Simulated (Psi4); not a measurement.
# NSF3 (thiazyl trifluoride) at BHLYP/def2-SVPD, part 2 of 2

Psi4 1.11. Earlier steps stand in the parts before.

### 3 The triplet

The input, f3ns.dat:

```
memory 2200 mb

molecule mol {
  0 3
  N     -0.349630    -0.004150     1.591380
  S     -0.047340    -0.000560     0.215490
  F      1.023370    -0.939300    -0.408980
  F     -1.108620    -0.317610    -0.875740
  F      0.482210     1.261610    -0.522150
  symmetry c1
  no_reorient
  no_com
}

set globals {
  basis                def2-SVPD
  reference            uks
  puream               true
  e_convergence        1e-09
  d_convergence        1e-08
  scf_type             pk
  dft_radial_points    99
  dft_spherical_points 590
  maxiter              100
}

energy("bhhlyp")
print_variables()
```

Run with:

```
$ psi4 -n 1 f3ns.dat f3ns.out
```

f3ns.out:

```text
Psi4 1.11 release

   => Loading Basis Set <=

    Name: DEF2-SVPD
    Role: ORBITAL
    Keyword: BASIS

         ---------------------------------------------------------
                                   SCF
                              UKS Reference
                        1 Threads,   2098 MiB Core
         ---------------------------------------------------------

  ==> Geometry <==

    Molecular point group: c1
    Full point group: C1

    Geometry (in Angstrom), charge = 0, multiplicity = 3:

       Center              X                  Y                   Z               Mass
    ------------   -----------------  -----------------  -----------------  -----------------
         N           -0.349630000000    -0.004150000000     1.591380000000    14.003074004430
         S           -0.047340000000    -0.000560000000     0.215490000000    31.972071174400
         F            1.023370000000    -0.939300000000    -0.408980000000    18.998403162730
         F           -1.108620000000    -0.317610000000    -0.875740000000    18.998403162730
         F            0.482210000000     1.261610000000    -0.522150000000    18.998403162730

  Running in c1 symmetry.

  Rotational constants: A =      0.17230  B =      0.15420  C =      0.15420 [cm^-1]
  Rotational constants: A =   5165.56472  B =   4622.85458  C =   4622.81821 [MHz]
  Nuclear repulsion =  284.226728899419868

  Charge       = 0
  Multiplicity = 3
  Electrons    = 50
  Nalpha       = 26
  Nbeta        = 24

  ==> Algorithm <==

  SCF Algorithm Type is PK.
  DIIS enabled.
  MOM disabled.
  Fractional occupation disabled.
  Guess Type is SAD.
  Energy threshold   = 1.00e-09
  Density threshold  = 1.00e-08
  Integral threshold = 1.00e-12

  ==> Primary Basis <==

  Basis Set: DEF2-SVPD
    Blend: DEF2-SVPD
    Number of shells: 46
    Number of basis functions: 116
    Number of Cartesian functions: 126
    Spherical Harmonics?: true
    Max angular momentum: 2

  ==> DFT Potential <==

   => LibXC <=

    Version 7.1.2

   => Composite Functional: BHANDHLYP <=

    BHandHLYP Hyb-GGA Exchange-Correlation Functional

    Defined through Gaussian implementation.

    Deriv               =              1
    GGA                 =           TRUE
    Meta                =          FALSE

    Exchange Hybrid     =           TRUE
    MP2 Hybrid          =          FALSE

   => Exchange Functionals <=

    0.5000         Becke 88

   => Exact (HF) Exchange <=

    0.5000               HF

   => Correlation Functionals <=

    1.0000   Lee, Yang & Parr

   => LibXC Density Thresholds  <==

    XC_HYB_GGA_XC_BHANDHLYP:  1.00E-15

   => Molecular Quadrature <=

    Radial Scheme          =       TREUTLER
    Pruning Scheme         =           NONE
    Nuclear Scheme         =       TREUTLER

    Blocking Scheme        =         OCTREE
    BS radius alpha        =              1
    Pruning alpha          =              1
    Radial Points          =             99
    Spherical Points       =            590
    Total Points           =         283178
    Total Blocks           =           2126
    Max Points             =            256
    Max Functions          =            114
    Weights Tolerance      =       1.00E-15

  ==> Integral Setup <==

  Using in-core PK algorithm.
   Calculation information:
      Number of atoms:                   5
      Number of AO shells:              46
      Number of primitives:             80
      Number of atomic orbitals:       126
      Number of basis functions:       116

      Integral cutoff                 1.00e-12
      Number of threads:                 1

  Performing in-core PK
  Using 46056582 doubles for integral storage.
  We computed 567637 shell quartets total.
  Whereas there are 584821 unique shell quartets.

  ==> DiskJK: Disk-Based J/K Matrices <==

    J tasked:                  Yes
    K tasked:                  Yes
    wK tasked:                  No
    Memory [MiB]:             1381
    Schwarz Cutoff:          1E-12

  Cached 20.0% of DFT collocation blocks in 0.163 [GiB].

  Minimum eigenvalue in the overlap matrix is 1.0906031272E-03.
  Reciprocal condition number of the overlap matrix is 1.4852322340E-04.
    Using symmetric orthogonalization.

  ==> Pre-Iterations <==

  SCF Guess: Superposition of Atomic Densities via on-the-fly atomic UHF (no occupation information).

   -------------------------
    Irrep   Nso     Nmo
   -------------------------
     A        116     116
   -------------------------
    Total     116     116
   -------------------------

  ==> Iterations <==

                        Total Energy        Delta E     RMS |[F,P]|

   @UKS iter SAD:  -752.12433905578519   -7.52124e+02   0.00000e+00
   @UKS iter   1:  -751.40651113159504    7.17828e-01   5.42190e-03 ADIIS/DIIS
   @UKS iter   2:  -751.38357880315584    2.29323e-02   5.97191e-03 ADIIS/DIIS
   @UKS iter   3:  -751.55838449620524   -1.74806e-01   2.79198e-04 ADIIS/DIIS
   @UKS iter   4:  -751.55903182971247   -6.47334e-04   2.12737e-04 ADIIS/DIIS
   @UKS iter   5:  -751.55930571302622   -2.73883e-04   6.99945e-05 DIIS
   @UKS iter   6:  -751.55935640688358   -5.06939e-05   1.99269e-05 DIIS
   @UKS iter   7:  -751.55936410978563   -7.70290e-06   6.98132e-06 DIIS
   @UKS iter   8:  -751.55936509851290   -9.88727e-07   2.20018e-06 DIIS
   @UKS iter   9:  -751.55936522200557   -1.23493e-07   1.71773e-06 DIIS
   @UKS iter  10:  -751.55936525788843   -3.58829e-08   7.05350e-07 DIIS
   @UKS iter  11:  -751.55936528301606   -2.51276e-08   4.11856e-07 DIIS
   @UKS iter  12:  -751.55936529755741   -1.45413e-08   2.54093e-07 DIIS
   @UKS iter  13:  -751.55936530519773   -7.64032e-09   1.75159e-07 DIIS
   @UKS iter  14:  -751.55936530887459   -3.67686e-09   1.17668e-07 DIIS
   @UKS iter  15:  -751.55936531071325   -1.83866e-09   9.94728e-08 DIIS
   @UKS iter  16:  -751.55936531151542   -8.02174e-10   7.08567e-08 DIIS
   @UKS iter  17:  -751.55936531191992   -4.04498e-10   5.38857e-08 DIIS
   @UKS iter  18:  -751.55936531229236   -3.72438e-10   2.52691e-08 DIIS
   @UKS iter  19:  -751.55936531238535   -9.29958e-11   1.39794e-08 DIIS
   @UKS iter  20:  -751.55936531240570   -2.03499e-11   8.93422e-09 DIIS
  Energy and wave function converged.

  ==> Post-Iterations <==

   Electrons on quadrature grid:
      Nalpha   =   26.0000006077 ; deviation = 6.077e-07
      Nbeta    =   24.0000005806 ; deviation = 5.806e-07
      Ntotal   =   50.0000011883 ; deviation = 1.188e-06

   @Spin Contamination Metric:   9.229703267E-03
   @S^2 Expected:                2.000000000E+00
   @S^2 Observed:                2.009229703E+00
   @S   Expected:                1.000000000E+00
   @S   Observed:                1.000000000E+00

    Orbital Energies [Eh]
    ---------------------

    Alpha Occupied:

       1A    -90.361019     2A    -25.402023     3A    -25.391243
       4A    -25.380683     5A    -14.910050     6A     -8.635847
       7A     -6.495235     8A     -6.494784     9A     -6.492204
      10A     -1.523355    11A     -1.433636    12A     -1.422410
      13A     -1.200410    14A     -0.866386    15A     -0.758178
      16A     -0.746219    17A     -0.667677    18A     -0.637453
      19A     -0.634415    20A     -0.593064    21A     -0.582544
      22A     -0.565383    23A     -0.560640    24A     -0.514602
      25A     -0.469237    26A     -0.191342

    Alpha Virtual:

      27A      0.008462    28A      0.030630    29A      0.045439
      30A      0.057991    31A      0.061414    32A      0.062269
      33A      0.154936    34A      0.158705    35A      0.167050
      36A      0.175540    37A      0.177444    38A      0.178486
      39A      0.256165    40A      0.258359    41A      0.260151
      42A      0.262041    43A      0.272607    44A      0.275061
      45A      0.319521    46A      0.326197    47A      0.329306
      48A      0.340066    49A      0.387253    50A      0.421646
      51A      0.445623    52A      0.450211    53A      0.462368
      54A      0.469788    55A      0.558855    56A      0.559150
      57A      0.630130    58A      0.639561    59A      0.642008
      60A      0.660775    61A      0.689169    62A      0.691666
      63A      0.717999    64A      0.763279    65A      0.766859
      66A      0.800681    67A      0.804627    68A      0.866145
      69A      0.869535    70A      0.872123    71A      0.892607
      72A      1.007662    73A      1.010769    74A      1.018898
      75A      1.069325    76A      1.074070    77A      1.113965
      78A      1.170181    79A      1.183187    80A      1.217800
      81A      1.256651    82A      1.283557    83A      1.338743
      84A      1.397654    85A      1.601168    86A      1.601669
      87A      1.691768    88A      1.733275    89A      1.742927
      90A      1.749887    91A      1.974928    92A      1.980713
      93A      1.997535    94A      2.226430    95A      2.233931
      96A      2.400473    97A      2.401352    98A      2.481532
      99A      2.513518   100A      2.552081   101A      3.142152
     102A      3.357632   103A      3.370741   104A      3.376441
     105A      3.396967   106A      3.404129   107A      3.414418
     108A      3.414600   109A      3.425837   110A      3.426506
     111A      3.509457   112A      3.519731   113A      3.522393
     114A      3.662382   115A      3.778905   116A      3.788029

    Beta Occupied:

       1A    -90.354533     2A    -25.389478     3A    -25.380380
       4A    -25.371222     5A    -14.885702     6A     -8.625154
       7A     -6.489182     8A     -6.488055     9A     -6.486682
      10A     -1.492957    11A     -1.401958    12A     -1.395767
      13A     -1.118108    14A     -0.827612    15A     -0.718858
      16A     -0.712279    17A     -0.645251    18A     -0.619530
      19A     -0.615850    20A     -0.571621    21A     -0.568649
      22A     -0.554591    23A     -0.515477    24A     -0.443230

    Beta Virtual:

      25A     -0.218423    26A     -0.001891    27A      0.053146
      28A      0.056831    29A      0.059696    30A      0.074761
      31A      0.083899    32A      0.096170    33A      0.157997
      34A      0.160305    35A      0.166753    36A      0.174941
      37A      0.176148    38A      0.186710    39A      0.255872
      40A      0.257621    41A      0.259161    42A      0.274789
      43A      0.281732    44A      0.283970    45A      0.329380
      46A      0.330871    47A      0.333825    48A      0.343881
      49A      0.392060    50A      0.427896    51A      0.450906
      52A      0.454500    53A      0.474942    54A      0.476468
      55A      0.564564    56A      0.564799    57A      0.630176
      58A      0.648378    59A      0.648526    60A      0.665883
      61A      0.693988    62A      0.694965    63A      0.717610
      64A      0.765076    65A      0.767847    66A      0.801315
      67A      0.804359    68A      0.872418    69A      0.874233
      70A      0.880426    71A      0.893457    72A      1.017237
      73A      1.042351    74A      1.042696    75A      1.083436
      76A      1.086103    77A      1.131571    78A      1.189029
      79A      1.191985    80A      1.229498    81A      1.290919
      82A      1.303842    83A      1.362640    84A      1.425825
      85A      1.607391    86A      1.609242    87A      1.695096
      88A      1.741746    89A      1.751745    90A      1.754453
      91A      1.980489    92A      1.985091    93A      2.013108
      94A      2.251830    95A      2.256501    96A      2.456827
      97A      2.459596    98A      2.498903    99A      2.572493
     100A      2.581857   101A      3.174849   102A      3.373784
     103A      3.386316   104A      3.389754   105A      3.404274
     106A      3.410246   107A      3.420875   108A      3.423367
     109A      3.431632   110A      3.433963   111A      3.531021
     112A      3.534282   113A      3.536944   114A      3.678865
     115A      3.799818   116A      3.805151

    Final Occupation by Irrep:
              A
    DOCC [    24 ]
    SOCC [     2 ]
    NA   [    26 ]
    NB   [    24 ]

  @UKS Final Energy:  -751.55936531240570

   => Energetics <=

    Nuclear Repulsion Energy =            284.2267288994198680
    One-Electron Energy =               -1603.2888042209610830
    Two-Electron Energy =                 600.5082628805959075
    DFT Exchange-Correlation Energy =     -33.0055528714603952
    Empirical Dispersion Energy =           0.0000000000000000
    VV10 Nonlocal Energy =                  0.0000000000000000
    Total Energy =                       -751.5593653124057028

  UHF NO Occupations:
  HONO-2 :   24  A 1.9984794
  HONO-1 :   25  A 1.0000000
  HONO-0 :   26  A 1.0000000
  LUNO+0 :   27  A 0.0015206
  LUNO+1 :   28  A 0.0012427
  LUNO+2 :   29  A 0.0009762
  LUNO+3 :   30  A 0.0004352

Computation Completed

Properties will be evaluated at   0.000000,   0.000000,   0.000000 [a0]

Properties computed using the SCF density matrix

 Multipole Moments:

 ------------------------------------------------------------------------------------
     Multipole            Electronic (a.u.)      Nuclear  (a.u.)        Total (a.u.)
 ------------------------------------------------------------------------------------

 L = 1.  Multiply by 2.5417464519 to convert [e a0] to [Debye]
 Dipole X            :         -0.7444786            0.6950224           -0.0494562
 Dipole Y            :         -0.0393280            0.0081069           -0.0312211
 Dipole Z            :          3.2589462           -3.1640251            0.0949211
 Magnitude           :                                                    0.1114930

 ------------------------------------------------------------------------------------

	total time  =         80 seconds =       1.33 minutes

  Variable Map:
  ----------------------------------------------------------------------------
  "CURRENT ENERGY"              =>    -751.559365312406
  "CURRENT REFERENCE ENERGY"    =>    -751.559365312406
  "DD SOLVATION ENERGY"         =>       0.000000000000
  "DFT FUNCTIONAL TOTAL ENERGY" =>    -751.559365312406
  "DFT TOTAL ENERGY"            =>    -751.559365312406
  "DFT VV10 ENERGY"             =>       0.000000000000
  "DFT XC ENERGY"               =>     -33.005552871460
  "GRID ELECTRONS ALPHA"        =>      26.000000607748
  "GRID ELECTRONS BETA"         =>      24.000000580597
  "GRID ELECTRONS TOTAL"        =>      50.000001188344
  "NUCLEAR REPULSION ENERGY"    =>     284.226728899420
  "ONE-ELECTRON ENERGY"         =>   -1603.288804220961
  "PCM POLARIZATION ENERGY"     =>       0.000000000000
  "PE ENERGY"                   =>       0.000000000000
  "SCF ITERATION ENERGY"        =>    -751.559365312406
  "SCF ITERATIONS"              =>      20.000000000000
  "SCF TOTAL ENERGY"            =>    -751.559365312406
  "TWO-ELECTRON ENERGY"         =>     600.508262880596
  "XC GRID RADIAL POINTS"       =>      99.000000000000
  "XC GRID SPHERICAL POINTS"    =>     590.000000000000
  "XC GRID TOTAL POINTS"        =>  283178.000000000000

  Array Variable Map:
  ----------------------------------------------------------------------------
  "CURRENT DIPOLE"              =>      -0.049456230066 ... 0.094921080151 1 by 3
  "SCF DIPOLE"                  =>      -0.049456230066 ... 0.094921080151 1 by 3
  "SCF TOTAL ENERGIES"          =>    -752.124339055785 ... -751.559365312406 1 by 21

    Psi4 run time: 0:01:20.53
```

It took 83 s on 1 thread of Intel Xeon Platinum 8259CL at 2.50GHz (Skylake/Cascade Lake), shared host; peak memory 0.73 GiB.

### 4 Outcome

The summary covers parts 1 to 2.

At BHLYP/def2-SVPD:

| quantity | value |
| --- | --- |
| singlet: total energy | -751.77492 Eh |
| singlet: dipole moment | 1.96 D |
| singlet: HOMO energy | -11.23 eV |
| singlet: LUMO energy | -0.49 eV |
| singlet: HOMO–LUMO gap | 10.74 eV |
| triplet: total energy | -751.55937 Eh |
| triplet: dipole moment | 0.28 D |
| triplet: HOMO energy (highest over α and β) | -5.21 eV |
| triplet: ⟨S²⟩ | 2.009 |
| vertical energy of the triplet above the singlet | 5.865 eV |

At this shape the triplet lies 5.87 eV (566 kJ/mol) above the singlet. Mulliken charges (singlet) run from -0.48 on F3 to +1.77 on S2; in a basis this large or diffuse they mean little.
